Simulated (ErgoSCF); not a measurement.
**USVWN5/def2-SVPD run of AlO (oxoaluminum)**

Aim: the energy change on altering one bond length of AlO (oxoaluminum) at USVWN5/def2-SVPD, from 2 runs. 

The calculation is run with ErgoSCF 3.8.

**1. Starting point**

The species is AlO (2 atoms), meant as a doublet with charge 0. As SMILES, `[O]=[Al]`. The shape comes from GFN2-xTB, which is rough for such elements, and wasn't checked as a minimum.

Bond lengths: O1–Al2 1.570 Å.

**2. A single-point energy at USVWN5/def2-SVPD**

Contents of mol.xyz:

```xyz
2
AlO
O      0.000000     0.000000     0.000000
Al     0.000000     0.000000     1.570050
```

Contents of ergo.in:

```
# AlO
set_nthreads(1)
molecule "mol.xyz"
spin_polarization = 1
scf.output_mulliken_pop = 1
basis = "def2-SVPD"
tmpdir = "."
scf.max_number_of_iterations = 150
scf.convergence_threshold = 1e-06
run "SVWN5"
```

The basis set def2-SVPD is read from a file made from the Basis Set Exchange's data (not shown).

Launch:

```bash
$ ergo ergo.in
```

Standard output:

```text
[...]
INSC SCF_general constructor, number of basis functions: 47
[...]
INSC Energy   1 =       -129.39441475135
[...]
INDE PURIFICATION CONVERGED after 31 iterations
[...]
INDE PURIFICATION CONVERGED after 37 iterations
[...]
ERDE Error in purification: Puri->info.converged() returned false.
ERDE get_dens_from_fock  (GetDensFromFock class) : error while getting density matrix; trying with diagonalization instead.
[...]
INDE PURIFICATION CONVERGED after 38 iterations
[...]
INDE E(LUMO) - E(HOMO) <=          0.04638161835 =          1.26210813770 eV
[...]
INSC Energy  55 =       -315.89990394914  ( diff     -0.000000000059686 )
[...]
RESC CONVERGED after  55 iterations.
RESC FINAL ENERGY:       -315.89990394914
RESC FINAL <S2> =          0.75190690853
[...]
INSC SCF: dipole_moment_x [atomic units] =      -0.00000000
INSC SCF: dipole_moment_y [atomic units] =      -0.00000000
INSC SCF: dipole_moment_z [atomic units] =       1.67286974
[...]
```

Wall time 18 s (1 thread of Arm Neoverse N1, shared host); peak memory 0.26 GiB.

**3. The distorted shape**

Contents of geom.xyz:

```xyz
2
AlO
O      0.000000     0.000000     0.078550
Al     0.000000     0.000000     1.570050
```

Contents of run.inp:

```
set_nthreads(1)
molecule "geom.xyz"
scf.max_number_of_iterations = 150
scf.convergence_threshold = 1e-06
spin_polarization = 1
tmpdir = "."
scf.output_mulliken_pop = 1
basis = "def2-SVPD"
run "SVWN5"
```

The basis set def2-SVPD is read from a file made from the Basis Set Exchange's data (not shown).

Launch:

```bash
$ ergo run.inp
```

Standard output:

```text
[...]
INSC SCF_general constructor, number of basis functions: 47
[...]
INSC Energy   1 =       -129.45992973923
[...]
INDE PURIFICATION CONVERGED after 31 iterations
[...]
INDE PURIFICATION CONVERGED after 36 iterations
[...]
ERDE Error in purification: Puri->info.converged() returned false.
ERDE get_dens_from_fock  (GetDensFromFock class) : error while getting density matrix; trying with diagonalization instead.
[...]
INDE PURIFICATION CONVERGED after 38 iterations
[...]
INDE E(LUMO) - E(HOMO) <=          0.06045222653 =          1.64498889353 eV
[...]
INSC Energy  52 =       -315.88524633264  ( diff     -0.000000000015348 )
[...]
RESC CONVERGED after  52 iterations.
RESC FINAL ENERGY:       -315.88524633264
RESC FINAL <S2> =          0.75165990090
[...]
INSC SCF: dipole_moment_x [atomic units] =      -0.00000000
INSC SCF: dipole_moment_y [atomic units] =      -0.00000000
INSC SCF: dipole_moment_z [atomic units] =       1.60370048
[...]
```

It took 17 s on 1 thread of Arm Neoverse N1, shared host; peak memory 0.26 GiB.

**4. Outcome**

Level: USVWN5/def2-SVPD.

```
                                                          quantity          value
                                         first shape: total energy  -315.89990 Eh
                                        first shape: dipole moment         4.25 D
                                                 first shape: ⟨S²⟩          0.752
                                     distorted shape: total energy  -315.88525 Eh
                                    distorted shape: dipole moment         4.08 D
                                             distorted shape: ⟨S²⟩          0.752
energy change with the O1–Al2 bond shortened from 1.570 to 1.492 Å       0.399 eV
```

**Reading.** With the O1–Al2 bond shortened from 1.570 to 1.492 Å the energy rises by 0.40 eV (38.5 kJ/mol). The first shape isn't relaxed at this level, so the change isn't measured from a minimum.
